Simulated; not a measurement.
Input file for the program: R-CCSD(T)/aug-cc-pVTZ on C2H3N (SMILES CC#N).

Input:
```yaml
crystal:
  periodic: [false, false, false]
  atoms:
    - {symbol: C, position_ang: [-0.20969189, 0.42775574, 4.86402029]}
    - {symbol: C, position_ang: [-0.02030669, 0.22427232, 3.43915778]}
    - {symbol: N, position_ang: [0.12916952, 0.06362573, 2.31424087]}
    - {symbol: H, position_ang: [-1.22221563, 0.14162215, 5.14890445]}
    - {symbol: H, position_ang: [0.50163771, -0.17950037, 5.42391911]}
    - {symbol: H, position_ang: [-0.05395055, 1.47740773, 5.11344393]}
basis:
  gaussian:
    orbitals: aug-cc-pVTZ
magnetization: {spin_polarized: false}
correlation: {method: ccsd_t, electrons: outside_noble_gas}
scf: {lower_state_search: off}
```

Predict the final total energy.

-132.5363 hartree (reference determinant -131.9757, T1 diagnostic 0.012).

How many basis functions does it have, and what does it roughly cost on one machine?

207 functions; around 4 core-minutes (rough).
